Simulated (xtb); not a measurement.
# C6H10 (1-ethenyl-1-methylcyclopropane): GFN2-xTB

We compute a geometry optimisation of C6H10 (1-ethenyl-1-methylcyclopropane). 

The results are computed with xtb 6.7.1.

8 further runs of the same task are left out: 8 set aside as unsound or not needed.

## (1) Starting point

The species is C6H10 (16 atoms), meant as a singlet with charge 0. SMILES: `C=CC1(C)CC1`. The shape is that of a GFN2-xTB optimisation. This is one conformer, not always the lowest. The run starts from this shape.

Bond lengths: C1–C2 1.323 Å, C2–C3 1.480 Å, C3–C4 1.514 Å, C3–C5 1.510 Å, C3–C6 1.510 Å, C5–C6 1.493 Å, C1–H7 1.077 Å, C1–H8 1.076 Å, C2–H9 1.083 Å, C4–H10 1.087 Å, C4–H11 1.089 Å, C4–H12 1.090 Å, C5–H13 1.079 Å, C5–H14 1.080 Å, C6–H15 1.080 Å, C6–H16 1.079 Å. Some angles: C1–C2–C3 126.3°, C2–C3–C4 114.0°, C2–C3–C5 118.9°, C2–C3–C6 118.9°, C4–C3–C5 117.6°, C4–C3–C6 117.6°, C5–C3–C6 59.3°, C3–C5–C6 60.4°, C3–C6–C5 60.3°, C1–C2–H9 119.2°.

## (2) A geometry optimisation at GFN2-xTB

mol.coord reads:

```
$coord
     -1.214470288513     -2.018170809317      3.503401056966  c
      0.418120802335     -1.854860677626      1.617000850320  c
      0.386524581531      0.035942590890     -0.443575413233  c
      2.510709026439     -0.270060760470     -2.334832216020  c
     -0.501419929908      2.685811049147      0.128369095646  c
     -2.125299383322      0.973227851444     -1.419278805900  c
     -2.778521012821     -0.734253085723      3.715636198023  h
     -1.050309780067     -3.460201917757      4.927914404232  h
      1.951293401766     -3.205277863545      1.504788913040  h
      2.394604253342      1.166017710678     -3.800239236622  h
      2.414427480389     -2.120556170749     -3.232130871776  h
      4.336940353277     -0.095998087131     -1.400211469303  h
     -1.076085644407      3.110508098395      2.038447570634  h
      0.447184790131      4.230983409470     -0.807782329233  h
     -2.292294480955      1.341365397782     -3.419478319772  h
     -3.821385271957      0.215523264514     -0.578010529739  h
$end
```

Run with:

```sh
xtb mol.coord --opt vtight --gfn2 > run.log 2> xtb.err
```

The log of the run:

```text
* xtb version 6.7.1
   ID    Z sym.   atoms
    1    6 c      1-6
    2    1 h      7-16

           -------------------------------------------------
          |                Calculation Setup                |
           -------------------------------------------------

          program call               : xtb mol.coord --opt vtight --gfn2
          coordinate file            : mol.coord
          omp threads                :                     1

           -------------------------------------------------
          |                 G F N 2 - x T B                 |
           -------------------------------------------------

      * Hamiltonian:
        H0-scaling (s, p, d)           1.850000    2.230000    2.230000
        zeta-weighting                 0.500000
      * Dispersion:
        s8                             2.700000
        a1                             0.520000
        a2                             5.000000
        s9                             5.000000
      * Repulsion:
        kExp                           1.500000    1.000000
        rExp                           1.000000
      * Coulomb:
        alpha                          2.000000
        third order                    shell-resolved
        anisotropic                    true
        a3                             3.000000
        a5                             4.000000
        cn-shift                       1.200000
        cn-exp                         4.000000
        max-rad                        5.000000

          ...................................................
          :                      SETUP                      :
          :.................................................:
          :  # basis functions                  34          :
          :  # atomic orbitals                  34          :
          :  # shells                           22          :
          :  # electrons                        34          :
          :  max. iterations                   250          :
          :  Hamiltonian                  GFN2-xTB          :
          :  restarted?                      false          :
          :  GBSA solvation                  false          :
          :  PC potential                    false          :
          :  electronic temp.          300.0000000     K    :
          :  accuracy                    1.0000000          :
          :  -> integral cutoff          0.2500000E+02      :
          :  -> integral neglect         0.1000000E-07      :
          :  -> SCF convergence          0.1000000E-05 Eh   :
          :  -> wf. convergence          0.1000000E-03 e    :
          :  Broyden damping             0.4000000          :
          :  net charge                          0          :
          :  unpaired electrons                  0          :
          ...................................................

 iter      E             dE          RMSdq      gap      omega  full diag
   1    -18.1741565 -0.181742E+02  0.291E+00    4.97       0.0  T
   2    -18.2003393 -0.261828E-01  0.166E+00    4.90       1.0  T
   3    -18.1990856  0.125375E-02  0.757E-01    4.83       1.0  T
[... 5 lines of this table left out ...]
   9    -18.2022060 -0.815142E-09  0.298E-04    4.83      83.8  T

   *** convergence criteria satisfied after 9 iterations ***

         #    Occupation            Energy/Eh            Energy/eV
      -------------------------------------------------------------
         1        2.0000           -0.6447645             -17.5449
       ...           ...                  ...                  ...
        11        2.0000           -0.4645432             -12.6409
        12        2.0000           -0.4481464             -12.1947
        13        2.0000           -0.4433595             -12.0644
[... 8 lines of this table left out ...]
        22                          0.1282851               3.4908
       ...                                ...                  ...
        34                          0.6306516              17.1609
      -------------------------------------------------------------
                  HL-Gap            0.1775313 Eh            4.8309 eV
             Fermi-level           -0.2909420 Eh           -7.9169 eV

 SCC (total)                   0 d,  0 h,  0 min,  0.052 sec
 SCC setup                      ...        0 min,  0.000 sec (  0.328%)
 Dispersion                     ...        0 min,  0.000 sec (  0.305%)
 classical contributions        ...        0 min,  0.000 sec (  0.090%)
 integral evaluation            ...        0 min,  0.006 sec ( 11.089%)
 iterations                     ...        0 min,  0.031 sec ( 60.509%)
 molecular gradient             ...        0 min,  0.014 sec ( 27.135%)
 printout                       ...        0 min,  0.000 sec (  0.495%)

[... 3 lines left out ...]
         :: total energy             -17.890103668062 Eh    ::
[... 39 lines left out ...]
          :   energy convergence         0.1000000E-06 Eh   :
          :   grad. convergence          0.2000000E-03 Eh/α :
[... 26 lines left out ...]
 * total energy  :   -17.8901037 Eh     change       -0.8020251E-10 Eh
[... 15 lines left out ...]
 * total energy  :   -17.8901040 Eh     change       -0.3200132E-06 Eh
[... 15 lines left out ...]
 * total energy  :   -17.8901042 Eh     change       -0.1681483E-06 Eh
[... 15 lines left out ...]
 * total energy  :   -17.8901042 Eh     change       -0.5924538E-07 Eh
[... 4 lines left out ...]
   *** GEOMETRY OPTIMIZATION CONVERGED AFTER 4 ITERATIONS ***
[... 2 lines left out ...]
 total energy gain   :        -0.0000005 Eh       -0.0003 kcal/mol
[... 15 lines left out ...]
 final structure:
[... 36 lines left out ...]
          |                Final Singlepoint                |
[... 18 lines left out ...]
          :  -> SCF convergence          0.1000000E-05 Eh   :
          :  -> wf. convergence          0.1000000E-03 e    :
[... 10 lines left out ...]
   *** convergence criteria satisfied after 3 iterations ***
[... 25 lines left out ...]
         :::::::::::::::::::::::::::::::::::::::::::::::::::::
         ::                     SUMMARY                     ::
         :::::::::::::::::::::::::::::::::::::::::::::::::::::
         :: total energy             -17.890104215565 Eh    ::
         :: gradient norm              0.000084840163 Eh/a0 ::
         :: HOMO-LUMO gap              4.828898765705 eV    ::
         ::.................................................::
         :: SCC energy               -18.202099736671 Eh    ::
         :: -> isotropic ES            0.003221118449 Eh    ::
         :: -> anisotropic ES          0.004970050233 Eh    ::
         :: -> anisotropic XC          0.013222318921 Eh    ::
         :: -> dispersion             -0.009604886473 Eh    ::
         :: repulsion energy           0.311995521106 Eh    ::
         :: add. restraining           0.000000000000 Eh    ::
         :: total charge              -0.000000000000 e     ::
         :::::::::::::::::::::::::::::::::::::::::::::::::::::

           -------------------------------------------------
          |                Property Printout                |
           -------------------------------------------------

    * Orbital Energies and Occupations

         #    Occupation            Energy/Eh            Energy/eV
      -------------------------------------------------------------
         1        2.0000           -0.6447589             -17.5448
       ...           ...                  ...                  ...
         5        2.0000           -0.5639747             -15.3465
         6        2.0000           -0.5313008             -14.4574
         7        2.0000           -0.5223985             -14.2152
[... 20 lines of this table left out ...]
        28                          0.2391345               6.5072
       ...                                ...                  ...
        34                          0.6301385              17.1469
      -------------------------------------------------------------
                  HL-Gap            0.1774588 Eh            4.8289 eV
             Fermi-level           -0.2909455 Eh           -7.9170 eV

     #   Z          covCN         q      C6AA      α(0)
     1   6 c        2.836    -0.097    30.422     9.039
     2   6 c        2.890    -0.032    28.803     8.799
     3   6 c        3.910     0.022    20.149     6.380
[... 12 lines of this table left out ...]
    16   1 h        0.926     0.036     2.497     2.471

 Mol. C6AA /au·bohr⁶  :       2049.212647
 Mol. C8AA /au·bohr⁸  :      45493.713545
 Mol. α(0) /au        :         69.116942

Wiberg/Mayer (AO) data.
largest (>0.10) Wiberg bond orders for each atom

 ---------------------------------------------------------------------------
     #   Z sym  total        # sym  WBO       # sym  WBO       # sym  WBO
 ---------------------------------------------------------------------------
     1   6 c    3.992 --     2 c    1.946     8 h    0.978     7 h    0.974
     2   6 c    3.991 --     1 c    1.946     3 c    1.041     9 h    0.966
     3   6 c    3.948 --     2 c    1.041     4 c    1.008     6 c    0.932
                             5 c    0.932
     4   6 c    3.997 --     3 c    1.008    10 h    0.986    11 h    0.984
                            12 h    0.984
     5   6 c    3.945 --     6 c    0.990    14 h    0.980    13 h    0.978
                             3 c    0.932
     6   6 c    3.945 --     5 c    0.990    15 h    0.980    16 h    0.978
                             3 c    0.932
     7   1 h    0.999 --     1 c    0.974
     8   1 h    0.999 --     1 c    0.978
     9   1 h    0.999 --     2 c    0.966
[... 6 lines of this table left out ...]
    16   1 h    0.999 --     6 c    0.978
 ---------------------------------------------------------------------------

Topologies differ in total number of bonds
Writing topology from bond orders to xtbtopo.mol

molecular dipole:
                 x           y           z       tot (Debye)
 q only:        0.057       0.080      -0.148
   full:        0.064       0.086      -0.162       0.494
molecular quadrupole (traceless):
                xx          xy          yy          xz          yz          zz
 q only:        0.282      -0.328      -0.135      -0.303       0.101      -0.147
  q+dip:        0.029      -0.721      -0.594      -1.552      -1.042       0.564
   full:        0.096      -0.432      -0.383      -0.929      -0.506       0.287

           -------------------------------------------------
          |                Geometry Summary                 |
           -------------------------------------------------

      molecular mass/u    :       82.1438229
   center of mass at/Å    :       -0.0372900      -0.0318480       0.0743704
  moments of inertia/u·Å² :        0.9589446E+02   0.1552208E+03   0.2083577E+03
rotational constants/cm⁻¹ :        0.1757936E+00   0.1086042E+00   0.8090717E-01

 * 16 selected distances

     #   Z          #   Z                                           value/Å
     1   6 c        2   6 c                                       1.3231940
     2   6 c        3   6 c                                       1.4800668
     3   6 c        4   6 c                                       1.5136791 (max)
     3   6 c        5   6 c                                       1.5097088
     3   6 c        6   6 c                                       1.5096942
     5   6 c        6   6 c                                       1.4933612
     1   6 c        7   1 h                                       1.0771557
     1   6 c        8   1 h                                       1.0762449 (min)
     2   6 c        9   1 h                                       1.0826411
     4   6 c       10   1 h                                       1.0873812
     4   6 c       11   1 h                                       1.0894071
     4   6 c       12   1 h                                       1.0894048
     5   6 c       13   1 h                                       1.0791440
     5   6 c       14   1 h                                       1.0798177
     6   6 c       15   1 h                                       1.0798259
     6   6 c       16   1 h                                       1.0791391

 * 2 distinct bonds (by element types)

   Z      Z             #   av. dist./Å        max./Å        min./Å
   1 H    6 C          10     1.0820161     1.0894071     1.0762449
   6 C    6 C           6     1.4716173     1.5136791     1.3231940

optimized geometry written to: xtbopt.coord

           -------------------------------------------------
          | TOTAL ENERGY              -17.890104215565 Eh   |
          | GRADIENT NORM               0.000084840163 Eh/α |
          | HOMO-LUMO GAP               4.828898765705 eV   |
           -------------------------------------------------

------------------------------------------------------------------------
------------------------------------------------------------------------
 total:
 * wall-time:     0 d,  0 h,  0 min,  0.158 sec
 *  cpu-time:     0 d,  0 h,  0 min,  0.121 sec
 * ratio c/w:     0.768 speedup
 SCF:
 * wall-time:     0 d,  0 h,  0 min,  0.052 sec
 *  cpu-time:     0 d,  0 h,  0 min,  0.021 sec
 * ratio c/w:     0.409 speedup
 ANC optimizer:
 * wall-time:     0 d,  0 h,  0 min,  0.078 sec
 *  cpu-time:     0 d,  0 h,  0 min,  0.077 sec
 * ratio c/w:     0.996 speedup
```

Standard error:

```text
normal termination of xtb
```

Run time: 0.22 s. Hardware: 1 thread of Intel Xeon at 2.50GHz (Skylake/Cascade Lake), shared host.

Step by step:

```csv
step,energy from the first frame kept (eV)
0,0.0000
1,0.0000
2,0.0000
3,0.0000
```

After the run. Bond lengths: C1–C2 1.323 Å, C2–C3 1.480 Å, C3–C4 1.514 Å, C3–C5 1.510 Å, C3–C6 1.510 Å, C5–C6 1.493 Å, C1–H7 1.077 Å, C1–H8 1.076 Å, C2–H9 1.083 Å, C4–H10 1.087 Å, C4–H11 1.089 Å, C4–H12 1.089 Å, C5–H13 1.079 Å, C5–H14 1.080 Å, C6–H15 1.080 Å, C6–H16 1.079 Å. Some angles: C1–C2–C3 126.3°, C2–C3–C4 114.0°, C2–C3–C5 118.9°, C2–C3–C6 118.9°, C4–C3–C5 117.6°, C4–C3–C6 117.6°, C5–C3–C6 59.3°, C3–C5–C6 60.4°, C3–C6–C5 60.4°, C1–C2–H9 119.2°.

## (3) Summary of results

At GFN2-xTB:

| quantity | value |
| --- | --- |
| total energy at the end | -17.89010 Eh |
| dipole moment | 0.49 D |
| HOMO energy | -10.33 eV |
| LUMO energy | -5.50 eV |
| HOMO–LUMO gap | 4.83 eV |
| dispersion energy | -25.22 kJ/mol |
| mean polarisability (D4 model) | 69.1 bohr³ |

In words: At the final geometry: Bond lengths: C1–C2 1.323 Å, C2–C3 1.480 Å, C3–C4 1.514 Å, C3–C5 1.510 Å, C3–C6 1.510 Å, C5–C6 1.493 Å, C1–H7 1.077 Å, C1–H8 1.076 Å, C2–H9 1.083 Å, C4–H10 1.087 Å, C4–H11 1.089 Å, C4–H12 1.089 Å, C5–H13 1.079 Å, C5–H14 1.080 Å, C6–H15 1.080 Å, C6–H16 1.079 Å. Some angles: C1–C2–C3 126.3°, C2–C3–C4 114.0°, C2–C3–C5 118.9°, C2–C3–C6 118.9°, C4–C3–C5 117.6°, C4–C3–C6 117.6°, C5–C3–C6 59.3°, C3–C5–C6 60.4°, C3–C6–C5 60.4°, C1–C2–H9 119.2°. The optimisation took 4 steps and changed the energy by -0.000 eV.
